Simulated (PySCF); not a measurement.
Excitations are Tamm–Dancoff values on a coarser integration grid. The basis has no diffuse functions, so Rydberg states are missing or too high.

Z-matrix (Å, degrees):
```
C
C 1 1.3106
H 2 1.0827 1 121.27
H 2 1.0827 3 117.46 1 -180.00
C 1 1.4582 2 148.38 3 -179.99
H 5 1.0829 1 118.69 2 73.42
H 5 1.0829 6 114.44 1 148.19
C 1 1.4582 2 148.38 3 0.00
H 8 1.0829 1 118.69 2 -73.42
H 8 1.0829 9 114.44 1 -148.19
```
Charge 0, multiplicity 1.

Task: What HOMO, S1 oscillator strength, brightest of the four lowest singlets (TDA), LUMO and HOMO–LUMO gap does TPSSh-D3(BJ)/def2-TZVP // CAM-B3LYP-D3(BJ)/def2-TZVP (PySCF 2.14.0) give?

Result: 
```
Quantity                                       Result
-------------------------------------------  --------
HOMO                                         -6.77 eV
S1 oscillator strength                          0.000
brightest of the four lowest singlets (TDA)   7.59 eV
LUMO                                         -0.26 eV
HOMO–LUMO gap                                 6.51 eV
```
